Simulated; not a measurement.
Nudged elastic band run: BFH₅N

input.yaml

```yaml
crystal:
  periodic: [false, false, false]
  atoms:
    - { symbol: B, position_ang: [0.038738, -0.295445, 0.229693] }
    - { symbol: "N", position_ang: [0.019645, -0.161601, 1.629659] }
    - { symbol: H, position_ang: [-0.812273, -0.342573, 2.18353] }
    - { symbol: H, position_ang: [0.868947, -0.117109, 2.184856] }
    - { symbol: H, position_ang: [1.093747, -0.210471, -0.341553] }
    - { symbol: H, position_ang: [-1.001223, -0.486344, -0.343629] }
    - { symbol: F, position_ang: [-0.331523, 2.517989, 0.813462] }
    - { symbol: H, position_ang: [-0.221559, 1.693954, 1.247683] }
basis:
  gaussian: { orbitals: def2-SVP }
hamiltonian:
  xc: b3lyp
  dispersion: d4
neb:
  order_check: false
  images: 7
  f_tol: 0.05
  max_iterations: 60
  final_atoms:
    - { symbol: B, position_ang: [0.02320663, 0.39275333, 0.09087846] }
    - { symbol: "N", position_ang: [-0.11454074, 0.2162319, 1.7528292] }
    - { symbol: H, position_ang: [-0.3559981, -0.74561695, 2.00266285] }
    - { symbol: H, position_ang: [0.76610777, 0.45849693, 2.21498645] }
    - { symbol: H, position_ang: [0.93605423, -0.37439081, -0.19902578] }
    - { symbol: H, position_ang: [-1.08807465, 0.07115416, -0.31848808] }
    - { symbol: F, position_ang: [0.32918084, 1.74274743, -0.05926202] }
    - { symbol: H, position_ang: [-0.84143698, 0.83702401, 2.11911992] }
  initial_path:
    images:
      - { positions_ang: [[0.038738, -0.295445, 0.229693], [0.019645, -0.161601, 1.629659], [-0.812273, -0.342573, 2.18353], [0.868947, -0.117109, 2.184856], [1.093747, -0.210471, -0.341553], [-1.001223, -0.486344, -0.343629], [-0.331523, 2.517989, 0.813462], [-0.221559, 1.693954, 1.247683]] }
      - { positions_ang: [[0.03000859, -0.22619062, 0.17393993], [0.01409168, -0.1165241, 1.69882101], [-0.8294102, -0.31791158, 2.24729541], [0.86974051, -0.01231739, 2.2470955], [1.07938858, -0.1648548, -0.40235892], [-1.00708506, -0.37278461, -0.40562872], [-0.29949918, 2.26718139, 0.73182482], [-0.20273591, 1.5418017, 1.31271196]] }
      - { positions_ang: [[0.02127919, -0.15693625, 0.11818686], [0.00853836, -0.07144719, 1.76798303], [-0.8465474, -0.29325015, 2.31106082], [0.87053401, 0.09247423, 2.30933501], [1.06503015, -0.11923861, -0.46316484], [-1.01294711, -0.25922522, -0.46762843], [-0.26747537, 2.01637378, 0.65018765], [-0.18391283, 1.38964941, 1.37774092]] }
      - { positions_ang: [[0.01254978, -0.08768187, 0.06243378], [0.00298503, -0.02637029, 1.83714504], [-0.86368461, -0.26858873, 2.37482622], [0.87132752, 0.19726584, 2.37157451], [1.05067173, -0.07362241, -0.52397076], [-1.01880917, -0.14566583, -0.52962815], [-0.23545155, 1.76556618, 0.56855047], [-0.16508974, 1.23749711, 1.44276988]] }
      - { positions_ang: [[0.00382038, -0.01842749, 0.00668071], [-0.00256829, 0.01870661, 1.90630705], [-0.88082181, -0.2439273, 2.43859163], [0.87212103, 0.30205745, 2.43381402], [1.03631331, -0.02800622, -0.58477668], [-1.02467123, -0.03210644, -0.59162787], [-0.20342774, 1.51475857, 0.4869133], [-0.14626665, 1.08534482, 1.50779884]] }
      - { positions_ang: [[0.00866694, 0.08436771, 0.02773015], [-0.0305614, 0.06808793, 1.86793759], [-0.74961588, -0.36934971, 2.32960944], [0.84561771, 0.34116732, 2.37910712], [1.01124854, -0.11460237, -0.48833896], [-1.04052208, -0.00629129, -0.52334292], [-0.07027559, 1.57175578, 0.35036947], [-0.32005923, 1.02326461, 1.66062911]] }
      - { positions_ang: [[0.01351351, 0.18716292, 0.04877959], [-0.05855452, 0.11746926, 1.82956813], [-0.61840996, -0.49477212, 2.22062724], [0.8191144, 0.38027719, 2.32440023], [0.98618377, -0.20119851, -0.39190123], [-1.05637294, 0.01952386, -0.45505797], [0.06287655, 1.628753, 0.21382564], [-0.49385182, 0.96118441, 1.81345938]] }
      - { positions_ang: [[0.01836007, 0.28995812, 0.06982902], [-0.08654763, 0.16685058, 1.79119866], [-0.48720403, -0.62019454, 2.11164504], [0.79261108, 0.41938706, 2.26969334], [0.961119, -0.28779466, -0.2954635], [-1.07222379, 0.04533901, -0.38677302], [0.1960287, 1.68575022, 0.07728181], [-0.6676444, 0.89910421, 1.96628965]] }
      - { positions_ang: [[0.02320663, 0.39275333, 0.09087846], [-0.11454074, 0.2162319, 1.7528292], [-0.3559981, -0.74561695, 2.00266285], [0.76610777, 0.45849693, 2.21498645], [0.93605423, -0.37439081, -0.19902578], [-1.08807465, 0.07115416, -0.31848808], [0.32918084, 1.74274743, -0.05926202], [-0.84143698, 0.83702401, 2.11911992]] }
```

Command:

```bash
$ dft run input.yaml --threads 1 --pin off --max-ram 2048MiB --backend cpu --events-out ev --progress --plain --runs-dir out
```

Output, in part (warnings, iteration lines, the closing report on the highest movable image, with atoms numbered from 0):

```
NEB end point (image 0): max|allowed force component| = 2.320e-2 eV/Å (the criterion of neb.relax_end_points is 1.000e-2)
NEB end point (image 8): max|allowed force component| = 6.730e-3 eV/Å (the criterion of neb.relax_end_points is 1.000e-2)
NEB iter   1: max|band force component| = 5.490e0 eV/Å  barrier→ = 2.3081 eV  barrier← = 3.2368 eV  Δτ_max = 0.1892 Å  (196 SCF iters)
NEB iter   2: max|band force component| = 3.378e0 eV/Å  barrier→ = 1.3857 eV  barrier← = 2.3144 eV  Δτ_max = 0.2000 Å  (188 SCF iters)
NEB iter   3: max|band force component| = 3.505e0 eV/Å  barrier→ = 0.8117 eV  barrier← = 1.7404 eV  Δτ_max = 0.1007 Å  (180 SCF iters)
NEB iter   4: max|band force component| = 1.765e0 eV/Å  barrier→ = 0.4370 eV  barrier← = 1.3657 eV  Δτ_max = 0.1005 Å  (174 SCF iters)
NEB iter   5: max|band force component| = 1.131e0 eV/Å  barrier→ = 0.3993 eV  barrier← = 1.3280 eV  Δτ_max = 0.2000 Å  (173 SCF iters)
NEB iter   6: max|band force component| = 9.471e-1 eV/Å  barrier→ = 0.3406 eV  barrier← = 1.2693 eV  Δτ_max = 0.1372 Å  (173 SCF iters)
NEB iter   7: max|band force component| = 5.368e-1 eV/Å  barrier→ = 0.3357 eV  barrier← = 1.2644 eV  Δτ_max = 0.0368 Å  (165 SCF iters)
NEB iter   8: max|band force component| = 9.216e-1 eV/Å  barrier→ = 0.2994 eV  barrier← = 1.2281 eV  CI = image 3  Δτ_max = 0.1444 Å  (157 SCF iters)
NEB iter   9: max|band force component| = 1.028e0 eV/Å  barrier→ = 0.4830 eV  barrier← = 1.4117 eV  CI = image 3  Δτ_max = 0.0510 Å  (168 SCF iters)
NEB iter  10: max|band force component| = 4.333e-1 eV/Å  barrier→ = 0.4360 eV  barrier← = 1.3647 eV  CI = image 3  Δτ_max = 0.0374 Å  (156 SCF iters)
NEB iter  11: max|band force component| = 2.197e-1 eV/Å  barrier→ = 0.4306 eV  barrier← = 1.3593 eV  CI = image 3  Δτ_max = 0.0223 Å  (156 SCF iters)
NEB iter  12: max|band force component| = 1.043e-1 eV/Å  barrier→ = 0.4265 eV  barrier← = 1.3552 eV  CI = image 3  Δτ_max = 0.0162 Å  (153 SCF iters)
NEB iter  13: max|band force component| = 1.997e-2 eV/Å  barrier→ = 0.4263 eV  barrier← = 1.3550 eV  CI = image 3  Δτ_max = 0.0000 Å  (314 SCF iters)
Total energy: -4961.64552553 eV, -182.3371099393 hartree
Atom 0 at    -0.007753     0.093650     0.241773 Å, force     0.013752    -0.006540     0.002942 eV/Å
Atom 1 at    -0.014138     0.076562     1.756325 Å, force    -0.002939    -0.013446     0.020155 eV/Å
Atom 2 at    -0.800490    -0.369073     2.223425 Å, force    -0.005341     0.002358    -0.008851 eV/Å
Atom 3 at     0.855866    -0.152604     2.231562 Å, force     0.000175     0.015807    -0.006822 eV/Å
Atom 4 at     1.072493    -0.021728    -0.278023 Å, force    -0.002914     0.005339    -0.005692 eV/Å
Atom 5 at    -1.008913    -0.306306    -0.294270 Å, force    -0.007979     0.007614    -0.002711 eV/Å
Atom 6 at    -0.249128     1.859080     0.370989 Å, force    -0.000481    -0.011993    -0.000366 eV/Å
Atom 7 at    -0.193438     1.418820     1.351919 Å, force     0.005728     0.000862     0.001346 eV/Å
Dipole moment:     0.030043    -0.254791     0.643899 e Å
```

The run converged. A vibrational analysis at the climbing image gives one clearly imaginary mode, 701i cm⁻¹: a first-order saddle point. The orbitals stay closed-shell, which can raise the energy where a bond breaks towards radicals; this wasn't checked here.

Final band (atoms are numbered from 1 in the order of the input):

| image | path coordinate (Å) | energy (eV) | F7–H8 (Å) | B1–F7 (Å) | N2–H8 (Å) |
| --- | --- | --- | --- | --- | --- |
| 0 | 0.00 | 0.00 | 0.94 | 2.90 | 1.91 |
| 1 | 0.36 | 0.03 | 0.94 | 2.58 | 1.88 |
| 2 | 0.73 | 0.21 | 0.96 | 2.18 | 1.70 |
| 3 | 1.09 | 0.43 | 1.08 | 1.79 | 1.41 |
| 4 | 1.56 | -0.37 | 1.54 | 1.51 | 1.08 |
| 5 | 2.02 | -0.85 | 2.13 | 1.41 | 1.02 |
| 6 | 2.48 | -0.88 | 2.33 | 1.40 | 1.02 |
| 7 | 2.95 | -0.91 | 2.46 | 1.39 | 1.02 |
| 8 | 3.41 | -0.93 | 2.63 | 1.39 | 1.02 |

Time of the run: 2.6 min on 1 thread of Arm Neoverse V1, with other jobs on the host, peak memory 0.12 GiB.
